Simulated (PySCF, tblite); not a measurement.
# CH6N2: protonation, part 3 of 3

tblite 0.8.0 and PySCF 2.14.0. Atoms count from 0. Earlier steps stand in the parts before.

## 23. Single point (CH7N2+, C[NH2+]N): wB97X-D3(BJ)/ma-def2-TZVP

Geometry: PBE0-D3(BJ)/def2-SVP.

What the job is given:

```
{"job": {"kind": "sp", "xc": "wB97X", "basis": "ma-def2-TZVP", "d3": "d3bj", "grid": 4}, "charge": 1, "multiplicity": 1}
C     -1.019208     0.333213    -0.234917
N      0.167694    -0.562102    -0.286482
N      1.333418     0.087677     0.190564
H     -1.871406    -0.186632    -0.690676
H     -1.237699     0.564445     0.815337
H     -0.771854     1.249308    -0.783827
H     -0.054642    -1.451499     0.193266
H      1.195778     0.336839     1.170975
H      2.131785    -0.543779     0.115105
H      0.342136    -0.807931    -1.271018
```

What it wrote:

```text
coarse grid: 7552 points
cycle   1  E = -151.6074823826  dE =  5.876e-01  |g| = 4.955e-01  |ddm| = 1.930e+00
cycle   2  E = -151.6347645108  dE = -2.728e-02  |g| = 4.451e-01  |ddm| = 5.802e-01
cycle   3  E = -151.6699266420  dE = -3.516e-02  |g| = 4.262e-02  |ddm| = 1.969e-01
cycle   4  E = -151.6702836016  dE = -3.570e-04  |g| = 1.300e-02  |ddm| = 4.213e-02
cycle   5  E = -151.6703192341  dE = -3.563e-05  |g| = 4.630e-03  |ddm| = 1.215e-02
cycle   6  E = -151.6703240353  dE = -4.801e-06  |g| = 1.021e-03  |ddm| = 4.579e-03
final grid: 194320 points
cycle   7  E = -151.6562274818  dE = -3.586e-05  |g| = 2.435e-03  |ddm| = 2.089e-02
cycle   8  E = -151.6562285383  dE = -1.056e-06  |g| = 1.377e-03  |ddm| = 2.571e-03
cycle   9  E = -151.6562289353  dE = -3.970e-07  |g| = 2.526e-04  |ddm| = 8.391e-04
cycle  10  E = -151.6562289582  dE = -2.288e-08  |g| = 8.998e-05  |ddm| = 3.130e-04
cycle  11  E = -151.6562289608  dE = -2.620e-09  |g| = 3.416e-05  |ddm| = 1.024e-04
converged SCF energy = -151.6562289608
```

Wall time 6.2 s (1 thread of Arm Neoverse V2, shared host); peak memory 0.57 GiB.

## 24. Single point (CH7N2+, CN[NH3+]): wB97X-D3(BJ)/ma-def2-TZVP

Geometry: PBE0-D3(BJ)/def2-SVP.

What the job is given:

```
{"job": {"kind": "sp", "xc": "wB97X", "basis": "ma-def2-TZVP", "d3": "d3bj", "grid": 4}, "charge": 1, "multiplicity": 1}
C     -1.020705     0.295229    -0.316557
N      0.216895    -0.460670    -0.390443
N      1.279385     0.186995     0.289292
H     -1.789284    -0.296855    -0.830247
H     -1.364784     0.500463     0.714658
H     -0.917674     1.240996    -0.870031
H      0.126655    -1.397943     0.002491
H      1.118684     0.401093     1.294030
H      2.139829    -0.374848     0.212562
H      1.480085     1.082721    -0.182382
```

What it wrote:

```text
coarse grid: 7552 points
cycle   1  E = -151.6087298471  dE =  6.009e-01  |g| = 4.438e-01  |ddm| = 1.955e+00
cycle   2  E = -151.6397094932  dE = -3.098e-02  |g| = 3.575e-01  |ddm| = 5.298e-01
cycle   3  E = -151.6623372590  dE = -2.263e-02  |g| = 4.184e-02  |ddm| = 1.600e-01
cycle   4  E = -151.6626904293  dE = -3.532e-04  |g| = 1.240e-02  |ddm| = 4.249e-02
cycle   5  E = -151.6627238191  dE = -3.339e-05  |g| = 5.263e-03  |ddm| = 1.274e-02
cycle   6  E = -151.6627300606  dE = -6.241e-06  |g| = 1.107e-03  |ddm| = 5.344e-03
final grid: 194320 points
cycle   7  E = -151.6484161821  dE = -3.523e-05  |g| = 2.783e-03  |ddm| = 2.162e-02
cycle   8  E = -151.6484172009  dE = -1.019e-06  |g| = 1.948e-03  |ddm| = 2.789e-03
cycle   9  E = -151.6484179057  dE = -7.048e-07  |g| = 2.854e-04  |ddm| = 9.522e-04
cycle  10  E = -151.6484179276  dE = -2.192e-08  |g| = 1.313e-04  |ddm| = 3.465e-04
cycle  11  E = -151.6484179323  dE = -4.758e-09  |g| = 3.203e-05  |ddm| = 1.379e-04
converged SCF energy = -151.6484179323
```

Wall time 6.2 s (1 thread of Arm Neoverse V2, shared host); peak memory 0.57 GiB.

## 25. Protonation: wB97X-D3(BJ)/ma-def2-TZVP

This step combines the energies above: geometries from PBE0-D3(BJ)/def2-SVP, zero-point and thermal terms from PBE0-D3(BJ)/def2-SVP.

What the job is given:

```
{"job": {"kind": "pa", "geom": {"xc": "PBE0", "basis": "def2-SVP", "d3": "d3bj", "grid": 1}, "hess": 1, "level": {"xc": "wB97X", "basis": "ma-def2-TZVP", "d3": "d3bj", "grid": 4}}, "charge": 0, "multiplicity": 1}
C     -1.038236     0.226734    -0.149031
N      0.166884    -0.560887    -0.170299
N      1.305885     0.220957     0.040208
H     -1.903852    -0.430462    -0.328543
H     -1.217406     0.774221     0.802764
H     -0.999488     0.974721    -0.954995
H      0.090815    -1.333476     0.492908
H      1.514781     0.369676     1.031418
H      2.110425    -0.229245    -0.387766
```

Output (the driver's rows laid out field by field):

```text
protonation site by site, wB97X-D3(BJ)/ma-def2-TZVP // PBE0-D3(BJ)/def2-SVP

row 1
  formula                 CH7N2
  charge                  1
  multiplicity            1
  smiles                  C[NH2+]N
  kept                    yes
  pieces                  1
  point_group             C1
  atom                    1
  element                 N
  electronic              942.3
  enthalpy                908.35
  free_energy             876.49
  share_gas               0.9995

row 2
  formula                 CH7N2
  charge                  1
  multiplicity            1
  smiles                  CN[NH3+]
  kept                    yes
  pieces                  1
  point_group             C1
  atom                    2
  element                 N
  electronic              921.79
  enthalpy                889.32
  free_energy             857.82
  share_gas               0.0005357
```

Run time: 18 s. Hardware: 1 thread of Arm Neoverse V2, shared host; peak memory 0.57 GiB.

Energy given off on adding a proton (kJ/mol, gas phase, 298 K for the thermal columns):

| site | product | electronic | enthalpy | free energy |
| --- | --- | --- | --- | --- |
| N1 | C[NH2+]N | 942.3 | 908.4 | 876.5 |
| N2 | CN[NH3+] | 921.8 | 889.3 | 857.8 |

## 26. Single point (CH6N2): PBE0-D3(BJ)/def2-TZVP

Geometry: PBE0-D3(BJ)/def2-SVP.

What the job is given:

```
{"job": {"kind": "sp", "xc": "PBE0", "basis": "def2-TZVP", "d3": "d3bj", "grid": 1, "scf": {"diis_space": 4}}, "charge": 0, "multiplicity": 1}
C     -1.038236     0.226734    -0.149031
N      0.166884    -0.560887    -0.170299
N      1.305885     0.220957     0.040208
H     -1.903852    -0.430462    -0.328543
H     -1.217406     0.774221     0.802764
H     -0.999488     0.974721    -0.954995
H      0.090815    -1.333476     0.492908
H      1.514781     0.369676     1.031418
H      2.110425    -0.229245    -0.387766
```

What it wrote:

```text
final grid: 30256 points
cycle   1  E = -151.0321609332  dE =  1.692e-01  |g| = 3.302e-01  |ddm| = 1.945e+00
cycle   2  E = -151.0281875341  dE =  3.973e-03  |g| = 3.689e-01  |ddm| = 6.671e-01
cycle   3  E = -151.0586867964  dE = -3.050e-02  |g| = 4.755e-02  |ddm| = 3.419e-01
cycle   4  E = -151.0590779299  dE = -3.911e-04  |g| = 1.560e-02  |ddm| = 3.862e-02
cycle   5  E = -151.0591260642  dE = -4.813e-05  |g| = 4.515e-03  |ddm| = 1.133e-02
cycle   6  E = -151.0591304478  dE = -4.384e-06  |g| = 6.759e-04  |ddm| = 3.159e-03
cycle   7  E = -151.0591305410  dE = -9.325e-08  |g| = 2.369e-04  |ddm| = 7.164e-04
cycle   8  E = -151.0591305519  dE = -1.090e-08  |g| = 9.572e-05  |ddm| = 2.528e-04
cycle   9  E = -151.0591305535  dE = -1.585e-09  |g| = 4.325e-05  |ddm| = 8.159e-05
converged SCF energy = -151.0591305535
```

Run time: 1.2 s. Hardware: 1 thread of Arm Neoverse V2, shared host; peak memory 0.42 GiB.

## 27. Single point (CH₇N₂+, C[NH2+]N): PBE0-D3(BJ)/def2-TZVP

Geometry: PBE0-D3(BJ)/def2-SVP.

What the job is given:

```
{"job": {"kind": "sp", "xc": "PBE0", "basis": "def2-TZVP", "d3": "d3bj", "grid": 1, "scf": {"diis_space": 4}}, "charge": 1, "multiplicity": 1}
C     -1.019208     0.333213    -0.234917
N      0.167694    -0.562102    -0.286482
N      1.333418     0.087677     0.190564
H     -1.871406    -0.186632    -0.690676
H     -1.237699     0.564445     0.815337
H     -0.771854     1.249308    -0.783827
H     -0.054642    -1.451499     0.193266
H      1.195778     0.336839     1.170975
H      2.131785    -0.543779     0.115105
H      0.342136    -0.807931    -1.271018
```

What it wrote:

```text
final grid: 32728 points
cycle   1  E = -151.3796195155  dE =  4.717e-01  |g| = 4.032e-01  |ddm| = 1.939e+00
cycle   2  E = -151.3673332814  dE =  1.229e-02  |g| = 5.114e-01  |ddm| = 5.429e-01
cycle   3  E = -151.4170812950  dE = -4.975e-02  |g| = 4.690e-02  |ddm| = 2.444e-01
cycle   4  E = -151.4174626632  dE = -3.814e-04  |g| = 1.226e-02  |ddm| = 3.660e-02
cycle   5  E = -151.4174899381  dE = -2.727e-05  |g| = 4.915e-03  |ddm| = 9.895e-03
cycle   6  E = -151.4174951107  dE = -5.173e-06  |g| = 6.929e-04  |ddm| = 2.995e-03
cycle   7  E = -151.4174951840  dE = -7.326e-08  |g| = 3.876e-04  |ddm| = 6.194e-04
cycle   8  E = -151.4174952146  dE = -3.062e-08  |g| = 1.004e-04  |ddm| = 2.323e-04
cycle   9  E = -151.4174952164  dE = -1.802e-09  |g| = 3.397e-05  |ddm| = 5.763e-05
converged SCF energy = -151.4174952164
```

It took 1.4 s on 1 thread of Arm Neoverse V2, shared host; peak memory 0.45 GiB.

## 28. Single point (CH7N2+, CN[NH3+]): PBE0-D3(BJ)/def2-TZVP

Geometry: PBE0-D3(BJ)/def2-SVP.

What the job is given:

```
{"job": {"kind": "sp", "xc": "PBE0", "basis": "def2-TZVP", "d3": "d3bj", "grid": 1, "scf": {"diis_space": 4}}, "charge": 1, "multiplicity": 1}
C     -1.020705     0.295229    -0.316557
N      0.216895    -0.460670    -0.390443
N      1.279385     0.186995     0.289292
H     -1.789284    -0.296855    -0.830247
H     -1.364784     0.500463     0.714658
H     -0.917674     1.240996    -0.870031
H      0.126655    -1.397943     0.002491
H      1.118684     0.401093     1.294030
H      2.139829    -0.374848     0.212562
H      1.480085     1.082721    -0.182382
```

What it wrote:

```text
final grid: 32728 points
cycle   1  E = -151.3785850225  dE =  4.869e-01  |g| = 3.468e-01  |ddm| = 1.949e+00
cycle   2  E = -151.3807609014  dE = -2.176e-03  |g| = 3.778e-01  |ddm| = 5.133e-01
cycle   3  E = -151.4101557001  dE = -2.939e-02  |g| = 5.624e-02  |ddm| = 2.119e-01
cycle   4  E = -151.4106685981  dE = -5.129e-04  |g| = 1.555e-02  |ddm| = 3.112e-02
cycle   5  E = -151.4107106325  dE = -4.203e-05  |g| = 5.953e-03  |ddm| = 1.046e-02
cycle   6  E = -151.4107173931  dE = -6.761e-06  |g| = 9.791e-04  |ddm| = 3.580e-03
cycle   7  E = -151.4107175750  dE = -1.820e-07  |g| = 4.047e-04  |ddm| = 9.228e-04
cycle   8  E = -151.4107176097  dE = -3.462e-08  |g| = 8.147e-05  |ddm| = 2.533e-04
cycle   9  E = -151.4107176112  dE = -1.518e-09  |g| = 1.787e-05  |ddm| = 7.361e-05
converged SCF energy = -151.4107176112
```

Wall time 1.4 s (1 thread of Arm Neoverse V2, shared host); peak memory 0.45 GiB.

## 29. Protonation: PBE0-D3(BJ)/def2-TZVP

This step combines the energies above: geometries from PBE0-D3(BJ)/def2-SVP, zero-point and thermal terms from PBE0-D3(BJ)/def2-SVP.

What the job is given:

```
{"job": {"kind": "pa", "geom": {"xc": "PBE0", "basis": "def2-SVP", "d3": "d3bj", "grid": 1}, "hess": 1, "level": {"xc": "PBE0", "basis": "def2-TZVP", "d3": "d3bj", "grid": 1, "scf": {"diis_space": 4}}}, "charge": 0, "multiplicity": 1}
C     -1.038236     0.226734    -0.149031
N      0.166884    -0.560887    -0.170299
N      1.305885     0.220957     0.040208
H     -1.903852    -0.430462    -0.328543
H     -1.217406     0.774221     0.802764
H     -0.999488     0.974721    -0.954995
H      0.090815    -1.333476     0.492908
H      1.514781     0.369676     1.031418
H      2.110425    -0.229245    -0.387766
```

Output (the driver's rows laid out field by field):

```text
protonation site by site, PBE0-D3(BJ)/def2-TZVP // PBE0-D3(BJ)/def2-SVP

row 1
  formula                 CH7N2
  charge                  1
  multiplicity            1
  smiles                  C[NH2+]N
  kept                    yes
  pieces                  1
  point_group             C1
  atom                    1
  element                 N
  electronic              940.89
  enthalpy                906.94
  free_energy             875.08
  share_gas               0.9984

row 2
  formula                 CH7N2
  charge                  1
  multiplicity            1
  smiles                  CN[NH3+]
  kept                    yes
  pieces                  1
  point_group             C1
  atom                    2
  element                 N
  electronic              923.09
  enthalpy                890.62
  free_energy             859.12
  share_gas               0.001597
```

Wall time 4.1 s (1 thread of Arm Neoverse V2, shared host); peak memory 0.45 GiB.

Energy given off on adding a proton (kJ/mol, gas phase, 298 K for the thermal columns):

| site | product | electronic | enthalpy | free energy |
| --- | --- | --- | --- | --- |
| N1 | C[NH2+]N | 940.9 | 906.9 | 875.1 |
| N2 | CN[NH3+] | 923.1 | 890.6 | 859.1 |

## 30. Summary of results

This closing draws on all 3 parts.

```
                                             quantity                  value
            strongest single infrared mode (GFN2-xTB)   2870 cm⁻¹, 97 km/mol
                         zero-point energy (GFN2-xTB)          49.2 kcal/mol
                                          point group                     C1
                 rotational constants (main isotopes)  40.04, 9.63, 8.62 GHz
   proton affinity (−ΔH), N1 (wB97X-D3(BJ)/def2-TZVP)           911.3 kJ/mol
   proton affinity (−ΔH), N2 (wB97X-D3(BJ)/def2-TZVP)           892.2 kJ/mol
         proton affinity (−ΔH), N1 (M06-L/def2-TZVPD)           902.9 kJ/mol
         proton affinity (−ΔH), N2 (M06-L/def2-TZVPD)           889.5 kJ/mol
proton affinity (−ΔH), N1 (wB97X-D3(BJ)/ma-def2-TZVP)           908.4 kJ/mol
proton affinity (−ΔH), N2 (wB97X-D3(BJ)/ma-def2-TZVP)           889.3 kJ/mol
    proton affinity (−ΔH), N1 (PBE0-D3(BJ)/def2-TZVP)           906.9 kJ/mol
    proton affinity (−ΔH), N2 (PBE0-D3(BJ)/def2-TZVP)           890.6 kJ/mol
```

What this shows: All 21 modes are real, so the xTB geometry is a minimum. The strongest single mode, at 2870 cm⁻¹, moves mainly H4. GFN2-xTB is a fitted tight-binding method: band positions and strengths are rough. Its intensities can rank the bands wrongly. Over 6 steps the energy fell by 0.025 eV; of the close pairs, N1–N2 changed most, 1.420 to 1.397 Å (PBE0/def2-SVP). At wB97X-D3(BJ)/def2-TZVP the proton affinity (−ΔH) runs from 892.2 kJ/mol (N2) to 911.3 kJ/mol (N1). At M06-L/def2-TZVPD the proton affinity (−ΔH) runs from 889.5 kJ/mol (N2) to 902.9 kJ/mol (N1). At wB97X-D3(BJ)/ma-def2-TZVP the proton affinity (−ΔH) runs from 889.3 kJ/mol (N2) to 908.4 kJ/mol (N1). At PBE0-D3(BJ)/def2-TZVP the proton affinity (−ΔH) runs from 890.6 kJ/mol (N2) to 906.9 kJ/mol (N1).
